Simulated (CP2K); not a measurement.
# C2F3 (trifluorovinyl radical) at GFN2-xTB

What is the vertical electron affinity of C2F3 (trifluorovinyl radical) at GFN2-xTB? 

Program for the calculation: CP2K 2026.2.

2 further runs of the same task are left out: 2 that didn't finish.

### Step 1. Starting point

C2F3: 5 atoms, total charge 0, spin state doublet. As SMILES, `F[C]=C(F)F`. The shape is that of a PBE0-D4/def2-TZVP optimisation.

Bond lengths: F1–C2 1.297 Å, C2–C3 1.311 Å, C3–F4 1.317 Å, C3–F5 1.311 Å. Angles: F1–C2–C3 129.8°, C2–C3–F4 124.9°, C2–C3–F5 123.2°, F4–C3–F5 111.9°.

### Step 2. A single-point energy at GFN2-xTB

File run.inp:

```
&GLOBAL
   PROJECT_NAME run
   RUN_TYPE ENERGY
   PRINT_LEVEL MEDIUM
&END GLOBAL

&FORCE_EVAL
   METHOD QUICKSTEP
   &DFT
      MULTIPLICITY 2
      UNRESTRICTED_KOHN_SHAM T
      # Quickstep
      &QS
         METHOD XTB
         EPS_DEFAULT 1.0E-10
         &XTB
            GFN_TYPE TBLITE
            &TBLITE
               METHOD GFN2
            &END TBLITE
            CHECK_ATOMIC_CHARGES F
         &END XTB
      &END QS
      # no periodic images
      &POISSON
         PERIODIC NONE
         POISSON_SOLVER ANALYTIC
      &END POISSON
      # self-consistent field
      &SCF
         SCF_GUESS ATOMIC
         EPS_SCF 1.0E-06
         MAX_SCF 150
         ADDED_MOS 8
         &DIAGONALIZATION
            ALGORITHM STANDARD
         &END DIAGONALIZATION
         &MIXING
            METHOD DIRECT_P_MIXING
            ALPHA 0.4
         &END MIXING
         &SMEAR ON
            METHOD FERMI_DIRAC
            ELECTRONIC_TEMPERATURE [K] 300
            FIXED_MAGNETIC_MOMENT 1.0
         &END SMEAR
      &END SCF
      &PRINT
         &MOMENTS
            PERIODIC F
            REFERENCE COM
            MAX_MOMENT 1
         &END MOMENTS
         &MO ON
            ENERGIES T
            OCCUPATION_NUMBERS T
            NDIGITS 6
            &EACH
               QS_SCF 0
            &END EACH
            ADD_LAST NUMERIC
         &END MO
         &HIRSHFELD OFF
         &END HIRSHFELD
      &END PRINT
   &END DFT
   # structure
   &SUBSYS
      &CELL
         ABC 9.4 10.4 10.5
         PERIODIC NONE
      &END CELL
      &COORD
         F      0.577720    -1.033470     1.511080
         C      0.506940     0.038840     0.785720
         C     -0.126500     0.247860    -0.343200
         F     -0.848620    -0.650470    -0.980670
         F     -0.109540     1.397240    -0.972920
      &END COORD
      &TOPOLOGY
         &CENTER_COORDINATES
         &END CENTER_COORDINATES
      &END TOPOLOGY
   &END SUBSYS
&END FORCE_EVAL
```

On the command line:

```
$ OMP_NUM_THREADS=1 cp2k.psmp -i run.inp -o run.out
```

What it wrote:

```text
CP2K| version string:                                       CP2K version 2026.2
[...]
 GLOBAL| Method name                                                        CP2K
[...]
 GLOBAL| Run type                                                         ENERGY
[...]
 *** WARNING in qs_environment.F:2191 :: More ADDED_MOs requested for beta ***
 *** spin than available.                                                  ***
[...]
                             - Atoms:                                          5
[...]
                             - Spherical basis functions:                     20
[...]
 Number of electrons:                                                         15
[...]
  *** SCF run converged in    12 steps ***
[...]
  Fermi energy:                                                -0.36389316012999
[...]
 TB_DIPOLE| Moment [Debye]          0.49137701       0.22117263       0.65673898
 TB_DIPOLE| Derivative [a.u.]       0.00000000       0.00000000       0.00000000
[...]
 ENERGY| Total FORCE_EVAL ( QS ) energy [hartree]            -18.338819038234039
[...]
```

Run time: 1.6 s. Hardware: 1 thread of Intel Xeon at 2.70GHz, shared host; peak memory 0.19 GiB.

### Step 3. The singlet anion

File job.inp:

```
&FORCE_EVAL
 METHOD Quickstep
 &DFT
  CHARGE -1
  &QS
   METHOD XTB
   EPS_DEFAULT 1.0E-10
   &XTB
    GFN_TYPE TBLITE
    &TBLITE
     METHOD GFN2
    &END
    CHECK_ATOMIC_CHARGES F
   &END
  &END
  &POISSON
   PERIODIC NONE
   POISSON_SOLVER ANALYTIC
  &END
  &SCF
   SCF_GUESS ATOMIC
   EPS_SCF 1.0E-06
   MAX_SCF 150
   ADDED_MOS 8
   &DIAGONALIZATION
    ALGORITHM STANDARD
   &END
   &MIXING
    METHOD DIRECT_P_MIXING
    ALPHA 0.4
   &END
   &SMEAR ON
    METHOD FERMI_DIRAC
    ELECTRONIC_TEMPERATURE [K] 300
   &END
  &END
  &PRINT
   &MOMENTS
    PERIODIC F
    REFERENCE COM
    MAX_MOMENT 1
   &END
   &MO ON
    ENERGIES T
    OCCUPATION_NUMBERS T
    NDIGITS 6
    &EACH
     QS_SCF 0
    &END
    ADD_LAST NUMERIC
   &END
   &HIRSHFELD OFF
   &END
  &END
 &END
 &SUBSYS
  &CELL
   ABC 9.4 10.4 10.5
   PERIODIC NONE
  &END
  &COORD
   F      0.577720    -1.033470     1.511080
   C      0.506940     0.038840     0.785720
   C     -0.126500     0.247860    -0.343200
   F     -0.848620    -0.650470    -0.980670
   F     -0.109540     1.397240    -0.972920
  &END
  &TOPOLOGY
   &CENTER_COORDINATES
   &END
  &END
 &END
&END

&GLOBAL
 PROJECT_NAME job
 RUN_TYPE ENERGY
 PRINT_LEVEL MEDIUM
&END
```

On the command line:

```
$ OMP_NUM_THREADS=1 cp2k.psmp -i job.inp > job.out 2>&1
```

What it wrote:

```text
CP2K| version string:                                       CP2K version 2026.2
[...]
 GLOBAL| Method name                                                        CP2K
[...]
 GLOBAL| Run type                                                         ENERGY
[...]
                             - Atoms:                                          5
[...]
                             - Spherical basis functions:                     20
[...]
 Number of electrons:                                                         30
[...]
  *** SCF run converged in    12 steps ***
[...]
  Fermi energy:                                                 0.05434137882849
[...]
 TB_DIPOLE| Moment [Debye]         -0.23051977       0.59808308      -0.70907127
 TB_DIPOLE| Derivative [a.u.]       0.00000000       0.00000000       0.00000000
[...]
 ENERGY| Total FORCE_EVAL ( QS ) energy [hartree]            -18.578787027474839
[...]
```

Run time: 1.3 s. Hardware: 1 thread of Intel Xeon at 2.70GHz, shared host; peak memory 0.19 GiB.

### Step 4. Summary of results

Level: GFN2-xTB.

```
                                               quantity         value
                             doublet C2F3: total energy  -18.33882 Eh
doublet C2F3: dipole moment (from atomic charges alone)        0.85 D
       doublet C2F3: HOMO energy (highest over α and β)     -12.03 eV
        doublet C2F3: LUMO energy (lowest over α and β)     -11.12 eV
                        doublet C2F3: dispersion energy  -4.60 kJ/mol
                            singlet anion: total energy  -18.57879 Eh
                             singlet anion: HOMO energy      -1.90 eV
                             singlet anion: LUMO energy       2.37 eV
                           singlet anion: HOMO–LUMO gap       4.28 eV
                       singlet anion: dispersion energy  -5.51 kJ/mol
      vertical electron affinity (to the singlet anion)      6.530 eV
```

At fixed nuclei the extra electron is bound by 6.53 eV (630 kJ/mol). A minimal valence basis can't be trusted even for the sign of an electron affinity. No empirical shift is applied, and without it xTB methods put this difference several eV too high. The dipole (doublet C2F3) comes from point charges on the atoms alone, without atomic dipoles, so it is partial.
